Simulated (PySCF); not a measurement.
C5H10.
Geometry (PBE0-D3(BJ)/def2-SVP, Å), atoms numbered from 1 in this order:
```
atom  x, y, z in Å
C1     1.549    0.679   -0.209
C2     0.623    0.193    0.875
C3     0.091   -1.213    0.877
C4    -0.844   -0.059    0.644
C5    -1.505    0.154   -0.692
H6     2.595    0.432    0.031
H7     1.322    0.219   -1.182
H8     1.484    1.772   -0.335
H9     0.861    0.599    1.865
H10    0.332   -1.838    0.011
H11    0.037   -1.763    1.821
H12   -1.486    0.199    1.494
H13   -2.435   -0.432   -0.768
H14   -0.857   -0.156   -1.526
H15   -1.765    1.213   -0.849
```

NICS = −σ at a ghost point: NICS(0) at the centroid of the ring atoms, NICS(1) 1 Å to either side along the normal of their mean plane, zz for the tensor component along that normal. Level: GIAO CAM-B3LYP/pcSseg-2 (PySCF, non-relativistic, gas phase) on the PBE0-D3(BJ)/def2-SVP geometry, one conformer.

Ring bond lengths (Å): C2–C3 1.503, C3–C4 1.503, C4–C2 1.507.

What do the NICS probes read (ppm)?

| ring | type | NICS(0) | NICS(1), two faces | NICS(1)zz, two faces | rms pucker (Å) | centre to ring atoms, mean (Å) |
| --- | --- | --- | --- | --- | --- | --- |
| C2–C3–C4 | 3-membered carbocycle; formal bonds all single | -43.6 | -8.4 / -8.7 | -20.2 / -24.1 | 0.00 | 0.87 |

What can be read from them?

- C2–C3–C4: mean NICS(1)zz -22.2 ppm, shielded. C2, C3, C4 have four or more neighbours; no verdict on aromaticity is drawn. The two faces differ by 3.9 ppm, so no symmetry operation interchanges them. NICS(0) lies 35 ppm below the mean NICS(1).

What field does 14.1 T along the ring normal induce along that normal at the second NICS(1) probe listed for ring C2–C3–C4, 1 Å off the ring?

NICSzz × B0 = -24.1 ppm × 14.1 T = -340 μT, against the applied field.

What are the shieldings of the ring atoms and their hydrogens in the same run (means over atoms taken as equivalent)?

| atoms | environment | σ isotropic (ppm) | principal values of the symmetric part, first atom (ppm) |
| --- | --- | --- | --- |
| C2 (×2) | three-membered-ring carbon | 169.7 | 141.4, 160.6, 206.9 |
| C3 | three-membered-ring carbon | 168.2 | 141.1, 159.8, 203.6 |
| H9 (×2) | methine hydrogen | 30.66 | 23.6, 28.2, 40.2 |
| H10 | methylene hydrogen | 31.68 | 26.5, 29.7, 38.9 |
| H11 | methylene hydrogen | 30.68 | 25.2, 26.5, 40.4 |

How do the values depend on the level or the medium?

| level | NICS(0), C2–C3–C4 | mean NICS(1)zz, C2–C3–C4 |
| --- | --- | --- |
| CAM-B3LYP/pcSseg-2, gas | -43.6 | -22.2 |
| PBE0/pcSseg-1, gas | -43.5 | -21.6 |

The geometry is the same throughout.

Wall times with 15 atoms in the input: PBE0/pcSseg-1 NMR shielding, 12 s; CAM-B3LYP/pcSseg-2 NMR shielding, 62 s. They ran on one thread of Intel Xeon Platinum 8488C. This isn't a like-for-like benchmark. The machines were shared, so the times are rough.
